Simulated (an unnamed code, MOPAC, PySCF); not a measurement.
Pair of molecules: H2O (SMILES O) (first 3 atoms) with C2H4 (SMILES C=C); geometry from B3LYP-D3(BJ)/def2-TZVP.
(charge 0, multiplicity 1):
| atom | x (Å) | y (Å) | z (Å) |
|---|---|---|---|
| O | 0.1368 | 0.0734 | -0.5066 |
| H | -0.6768 | 0.5221 | -0.7576 |
| H | 0.1165 | 0.0402 | 0.4589 |
| C | -0.3149 | -0.5844 | 2.8146 |
| C | 0.3134 | 0.5830 | 2.8648 |
| H | -1.3944 | -0.6533 | 2.8764 |
| H | 0.2248 | -1.5182 | 2.7135 |
| H | 1.3930 | 0.6522 | 2.8070 |
| H | -0.2267 | 1.5163 | 2.9696 |

Monomers are frozen at their geometry in the pair; levels with a basis set take the counterpoise correction. Rows marked so take none.

Rows in 6-31G* carry no dispersion term and start afresh at each structure (6-31G* with six Cartesian d functions). The state that PM7 reach isn't checked; PM7 holds dispersion and hydrogen-bond terms.

The values were computed with the unnamed code (Gaussian basis) for Hartree–Fock, density functionals and correlated methods; MOPAC for PM7 (differences of heats of formation); PySCF for 6-31G* rows, the dispersion terms. Each number belongs to the level named beside it.

Problem. One of these levels gives -14.5 kJ/mol for the interaction energy. Which?
A. PM7
B. r2SCAN-D3(BJ)/def2-TZVPPD
C. B3LYP-D4/def2-TZVPPD
D. M06-2X/6-31G* (no counterpoise)

Solution. D, M06-2X/6-31G* (no counterpoise). The others give -6.5 (PM7), -12.3 (r2SCAN-D3(BJ)/def2-TZVPPD), -10.7 (B3LYP-D4/def2-TZVPPD)

The unnamed code is a program for electronic structure.
